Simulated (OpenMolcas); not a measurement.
# A workflow on BNH6 (SMILES [BH3-][NH3+])

Aim: a single-point energy (HF/ANO-RCC-MB), then the energy (CASSCF(2,2)/ANO-RCC-VDZP), then the energy along one coordinate (CASPT2(2,2)/ANO-RCC-VDZP), then an energy scan (SC-NEVPT2(2,2)/ANO-RCC-VDZP), then an energy scan (MC-PDFT[tPBE](2,2)/ANO-RCC-VDZP) of BNH6. 

Program for the calculation: OpenMolcas 26.06.

### 1 The structure to begin with

The species is BNH6 (8 atoms), meant as a singlet with charge 0. As SMILES, `[BH3-][NH3+]`. The coordinates come from a PBE0-D4/def2-TZVP relaxation.

Bond lengths: B1–N2 1.639 Å, B1–H3 1.212 Å, B1–H4 1.212 Å, B1–H5 1.212 Å, N2–H6 1.015 Å, N2–H7 1.015 Å, N2–H8 1.015 Å. Some angles: B1–N2–H6 110.9°, B1–N2–H7 110.9°, B1–N2–H8 110.9°, N2–B1–H3 105.3°, N2–B1–H4 105.3°, N2–B1–H5 105.3°, H6–N2–H7 108.0°, H6–N2–H8 108.0°, H7–N2–H8 108.0°, H3–B1–H4 113.3°.

### 2 A single-point energy at HF/ANO-RCC-MB (DKH2) (run 1)

coord.xyz

```xyz
8

B     -0.191300     0.250800    -0.775400
N      0.206500    -0.255100     0.731700
H     -0.078200    -0.728400    -1.481000
H     -1.332600     0.649700    -0.687200
H      0.604400     1.126600    -1.038400
H      0.140800     0.507000     1.398700
H      1.156600    -0.611300     0.755300
H     -0.414000    -0.996500     1.040500
```

step1.input

```
* BH6N Hartree-Fock
&GATEWAY
Coord
coord.xyz
Basis
ANO-RCC-MB
Group
NoSym
&SEWARD
&SCF
PrOrbitals
0
&LOCALISATION
Occupied
Freeze
Pipek-Mezey
&LOCALISATION
FileOrb
$Project.LocOrb
Virtual
Pipek-Mezey
```

Command:

```
$ export MOLCAS_MEM=1860
$ pymolcas step1.input > step1.log
```

The log of the run:

```text
--- Start Module: gateway ---
[...]
--- Stop Module: gateway /rc=_RC_ALL_IS_WELL_ ---
[...]
      Basis functions           16
[...]
       Convergence after   9 Iterations
[...]
::    Total SCF energy                                -82.5472953776
[...]
      Total spin, S                                     0.0000000000
[...]
      Total electronic charge=   18.000000
      Total            charge=   -0.000000
[...]
      Dipole Moment (debye):
      Origin of the operator (angstrom)=    0.0278   -0.0278    0.0546
                   X=  1.4763E+00               Y= -1.8773E+00               Z=  5.5924E+00           Total=  6.0809E+00
      Quadrupole Moment (debye*angstrom):
[...]
--- Start Module: localisation ---
[...]
--- Stop Module: localisation /rc=_RC_ALL_IS_WELL_ ---
--- Start Module: localisation ---
[...]
--- Stop Module: localisation /rc=_RC_ALL_IS_WELL_ ---
[...]
```

It took 4.5 s on 1 thread of AMD EPYC 7R43 (Zen 3), shared host; peak memory 0.37 GiB.

### 3 The energy at CASSCF(2,2)/ANO-RCC-VDZP (DKH2) (run 2)

coord.xyz is that of step 2.

step2.inp

```
&GATEWAY
  COORD=coord.xyz
  BASIS=ANO-RCC-MB
  GROUP=NoSym

&SEWARD

&RASSCF
  FILEORB=$CurrDir/step1.LocOrb
  ALTER=2
  1 6 9
  1 10 11
  SPIN=1
  NACTEL=2 0 0
  INACTIVE=8
  RAS2=2
  ORBLISTING=Nothing
>>> COPY $Project.RunFile RUNFIL1
>>> COPY $Project.RasOrb INPORB

&GATEWAY
  COORD=coord.xyz
  BASIS=ANO-RCC-VDZP
  GROUP=NoSym

&SEWARD
>>> COPY $Project.RunFile RUNFIL2

&EXPBAS

&RASSCF
  FILEORB=$Project.ExpOrb
  SPIN=1
  NACTEL=2 0 0
  INACTIVE=8
  RAS2=2
  ORBLISTING=Nothing
```

Command:

```
$ export MOLCAS_MEM=1860
$ pymolcas step2.inp > step2.log
```

The log of the run:

```text
--- Start Module: gateway ---
[...]
--- Stop Module: gateway /rc=_RC_ALL_IS_WELL_ ---
[...]
      Basis functions           16
[...]
      Number of active orbitals                  2
[...]
      Spin quantum number                      0.0
[...]
      Active orbitals                            2
[...]
      Number of CSFs                             3
[...]
      Number of root(s) required                 1
[...]
      Convergence after 12 iterations
[...]
      printout of CI-coefficients larger than  0.05 for root  1
      energy=     -82.556639
      conf/sym  11     Coeff  Weight
             1  20   0.99702 0.99404
             3  02  -0.07718 0.00596
      Natural orbitals and occupation numbers for root  1
      sym 1:   1.988087   0.011913
      ************************************************************************************************************************
      *                                                    Final results                                                     *
[...]
::    RASSCF root number  1 Total energy:    -82.55663919
[...]
      Basis functions           58
[...]
--- Start Module: expbas ---
[...]
--- Stop Module: expbas /rc=_RC_ALL_IS_WELL_ ---
--- Start Module: rasscf ---
[...]
      Convergence after 14 iterations
[...]
      Natural orbitals and occupation numbers for root  1
      sym 1:   1.986556   0.013444
      ************************************************************************************************************************
      *                                                    Final results                                                     *
[...]
::    RASSCF root number  1 Total energy:    -82.69801371
[...]
      Total electronic charge=   18.000000
      Total            charge=   -0.000000
[...]
      Dipole Moment (debye):
      Origin of the operator (angstrom)=    0.0278   -0.0278    0.0546
                   X=  1.3542E+00               Y= -1.7219E+00               Z=  5.1297E+00           Total=  5.5779E+00
      Quadrupole Moment (debye*angstrom):
[...]
--- Stop Module: rasscf /rc=_RC_ALL_IS_WELL_ ---
[...]
```

Run time: 16 s. Hardware: 1 thread of AMD EPYC 7R43 (Zen 3), shared host; peak memory 0.4 GiB.

### 4 The energy along one coordinate at CASPT2(2,2)/ANO-RCC-VDZP (DKH2, ipea shift 0.25 Eh, pt2 variant SS) (run 3)

step3.inp

```
* BH6N CASPT2
>>> EXPORT MOLCAS_PRINT=2
>>> COPY $CurrDir/step2.RasOrb $Project.RasOrb
>>> ForEach K in (1, 2, 3, 4, 5, 6, 7, 8, 9)
&GATEWAY
Coord = $CurrDir/point$K.xyz
Basis = ANO-RCC-VDZP
Group = NoSym
&SEWARD
&RASSCF
FileOrb = $Project.RasOrb
Spin = 1
Nactel = 2 0 0
Inactive = 8
Ras2 = 2
OrbListing = Nothing
&CASPT2
Imaginary = 0.2
Frozen = 2
>>> EndDo
```

Command:

```
$ export MOLCAS_MEM=1860
$ pymolcas step3.inp > step3.log
```

The log of the run (excerpt; [...] marks lines left out):

```text
[...]
      Basis functions           58
[...]
      Number of active orbitals                  2
[...]
      Spin quantum number                      0.0
[...]
      Active orbitals                            2
[...]
      Number of CSFs                             3
[...]
      Number of root(s) required                 1
[...]
      Convergence after 10 iterations
[...]
      Natural orbitals and occupation numbers for root  1
      sym 1:   1.989993   0.010007
      ************************************************************************************************************************
      *                                                    Final results                                                     *
[...]
::    RASSCF root number  1 Total energy:    -82.68342120
[...]
      E2 (Variational):          -0.2949252780
[...]
::    CASPT2 Root  1     Total energy:    -82.97834648
[...]
      Convergence after 10 iterations
[...]
      Natural orbitals and occupation numbers for root  1
      sym 1:   1.986551   0.013449
      ************************************************************************************************************************
      *                                                    Final results                                                     *
[...]
      Convergence after 15 iterations
[...]
      Natural orbitals and occupation numbers for root  1
      sym 1:   1.984674   0.015326
      ************************************************************************************************************************
      *                                                    Final results                                                     *
[...]
      Convergence after 14 iterations
[...]
      Natural orbitals and occupation numbers for root  1
      sym 1:   1.986299   0.013701
      ************************************************************************************************************************
      *                                                    Final results                                                     *
[...]
      Convergence after 10 iterations
[...]
::    RASSCF root number  1 Total energy:    -82.64372696
[...]
::    CASPT2 Root  1     Total energy:    -82.91930862
[...]
      Convergence after  8 iterations
[...]
::    RASSCF root number  1 Total energy:    -82.64130179
[...]
      E2 (Variational):          -0.2751489970
[...]
::    CASPT2 Root  1     Total energy:    -82.91645079
[...]
```

Run time: 96 s. Hardware: 1 thread of AMD EPYC 7R43 (Zen 3), shared host; peak memory 0.41 GiB.

The scan, from its lowest point:

```
N2–B1 (Å)  energy (kJ/mol)
    1.475             31.0
    1.639              0.0
    1.803             10.0
    2.048             48.9
    2.376            100.6
    2.786            143.8
    3.278            170.7
    3.933            186.0
    4.916            193.5
```

### 5 An energy scan at SC-NEVPT2(2,2)/ANO-RCC-VDZP (DKH2, pt2 variant SC-NEVPT2) (run 4)

step4.input

```
>>> COPY $CurrDir/step2.RasOrb $Project.RasOrb
>>> ForEach K in (1, 2, 3, 4, 5, 6, 7, 8, 9)
&GATEWAY
Coord=$CurrDir/point$K.xyz
Basis=ANO-RCC-VDZP
Group=NoSym
&SEWARD
&RASSCF
FileOrb=$Project.RasOrb
Spin=1
Nactel=2 0 0
Inactive=8
Ras2=2
OrbListing=Nothing
&CASPT2
SC-NEVPT2
Frozen=2
>>> EndDo
```

Command:

```
$ export MOLCAS_MEM=1860
$ pymolcas step4.input > step4.log
```

The log of the run (excerpt; [...] marks lines left out):

```text
[...]
      Basis functions           58
[...]
      Number of active orbitals                  2
[...]
      Spin quantum number                      0.0
[...]
      Active orbitals                            2
[...]
      Number of CSFs                             3
[...]
      Number of root(s) required                 1
[...]
      Convergence after 10 iterations
[...]
      Natural orbitals and occupation numbers for root  1
      sym 1:   1.989993   0.010007
      ************************************************************************************************************************
      *                                                    Final results                                                     *
[...]
::    RASSCF root number  1 Total energy:    -82.68342120
[...]
      E2 (Variational):          -0.2922615463
[...]
::    SC-NEVPT2 Root  1     Total energy:    -82.97558747
[...]
      Convergence after 10 iterations
[...]
      Natural orbitals and occupation numbers for root  1
      sym 1:   1.986551   0.013449
      ************************************************************************************************************************
      *                                                    Final results                                                     *
[...]
      Convergence after 15 iterations
[...]
      Natural orbitals and occupation numbers for root  1
      sym 1:   1.984674   0.015326
      ************************************************************************************************************************
      *                                                    Final results                                                     *
[...]
      Convergence after 14 iterations
[...]
      Natural orbitals and occupation numbers for root  1
      sym 1:   1.986299   0.013701
      ************************************************************************************************************************
      *                                                    Final results                                                     *
[...]
      Convergence after 10 iterations
[...]
::    RASSCF root number  1 Total energy:    -82.64372696
[...]
::    SC-NEVPT2 Root  1     Total energy:    -82.91875933
[...]
      Convergence after  8 iterations
[...]
::    RASSCF root number  1 Total energy:    -82.64130179
[...]
      E2 (Variational):          -0.2744879006
[...]
::    SC-NEVPT2 Root  1     Total energy:    -82.91578969
[...]
```

It took 81 s on 1 thread of AMD EPYC 7R43 (Zen 3), shared host; peak memory 0.41 GiB.

The scan, from its lowest point:

```
N2–B1 (Å)  energy (kJ/mol)
    1.475             33.3
    1.639              0.0
    1.803              8.5
    2.048             46.4
    2.376             97.9
    2.786            140.7
    3.278            167.2
    3.933            182.5
    4.916            190.3
```

### 6 The energy along one coordinate at MC-PDFT[tPBE](2,2)/ANO-RCC-VDZP (DKH2) (run 5)

step5.inp

```
>>> COPY $CurrDir/step2.RasOrb $Project.RasOrb
>>> ForEach K in (1, 2, 3, 4, 5, 6, 7, 8, 9)
&GATEWAY
Coord=$CurrDir/point$K.xyz
Basis=ANO-RCC-VDZP
Group=NoSym
&SEWARD
&RASSCF
FileOrb=$Project.RasOrb
Spin=1
Nactel=2 0 0
Inactive=8
Ras2=2
OrbListing=Nothing
&MCPDFT
KSDFT=T:PBE
>>> EndDo
```

Command:

```
$ export MOLCAS_MEM=1860
$ pymolcas step5.inp > step5.log
```

The log of the run (excerpt; [...] marks lines left out):

```text
--- Start Module: gateway ---
[...]
      Basis functions           58
[...]
      Number of active orbitals                  2
[...]
      Spin quantum number                      0.0
[...]
      Active orbitals                            2
[...]
      Number of CSFs                             3
[...]
      Number of root(s) required                 1
[...]
      Convergence after 10 iterations
[...]
      Natural orbitals and occupation numbers for root  1
      sym 1:   1.989993   0.010007
      ************************************************************************************************************************
      *                                                    Final results                                                     *
[...]
::    RASSCF root number  1 Total energy:    -82.68342120
[...]
::    MCPDFT root number  1 Total energy:    -83.12355059
[...]
      Convergence after 10 iterations
[...]
      Natural orbitals and occupation numbers for root  1
      sym 1:   1.986551   0.013449
      ************************************************************************************************************************
      *                                                    Final results                                                     *
[...]
      Convergence after 15 iterations
[...]
      Natural orbitals and occupation numbers for root  1
      sym 1:   1.984674   0.015326
      ************************************************************************************************************************
      *                                                    Final results                                                     *
[...]
      Convergence after 14 iterations
[...]
      Natural orbitals and occupation numbers for root  1
      sym 1:   1.986299   0.013701
      ************************************************************************************************************************
      *                                                    Final results                                                     *
[...]
      Convergence after 10 iterations
[...]
::    RASSCF root number  1 Total energy:    -82.64372696
[...]
::    MCPDFT root number  1 Total energy:    -83.06407716
[...]
      Convergence after  8 iterations
[...]
::    RASSCF root number  1 Total energy:    -82.64130179
[...]
      Total electronic charge=   18.000000
      Total            charge=   -0.000000
[...]
::    MCPDFT root number  1 Total energy:    -83.06144130
[...]
```

Run time: 88 s. Hardware: 1 thread of AMD EPYC 7R43 (Zen 3), shared host; peak memory 0.41 GiB.

The scan, from its lowest point:

```
N2–B1 (Å)  energy (kJ/mol)
    1.475             28.6
    1.639              0.0
    1.803             10.7
    2.048             49.4
    2.376            101.0
    2.786            144.2
    3.278            170.4
    3.933            184.7
    4.916            191.6
```

### 7 What came out

| quantity | value |
| --- | --- |
| run 1, HF/ANO-RCC-MB: total energy | -82.54730 Eh |
| run 1, HF/ANO-RCC-MB: dipole moment | 6.08 D |
| run 1, HF/ANO-RCC-MB: HOMO energy | -11.88 eV |
| run 1, HF/ANO-RCC-MB: LUMO energy | 9.34 eV |
| run 1, HF/ANO-RCC-MB: HOMO–LUMO gap | 21.22 eV |
| run 2, CASSCF(2,2)/ANO-RCC-VDZP: total energy | -82.69801 Eh |
| run 2, CASSCF(2,2)/ANO-RCC-VDZP: dipole moment (CASSCF density) | 5.58 D |
| run 3, CASPT2(2,2)/ANO-RCC-VDZP: lowest energy of the scan | -82.99016 Eh |
| run 4, SC-NEVPT2(2,2)/ANO-RCC-VDZP: lowest energy of the scan | -82.98828 Eh |
| run 5, MC-PDFT[tPBE](2,2)/ANO-RCC-VDZP: lowest energy of the scan | -83.13444 Eh |

What this shows: Mulliken charges (run 1, HF/ANO-RCC-MB) run from -0.64 on N2 to +0.33 on H6; they depend strongly on the basis.
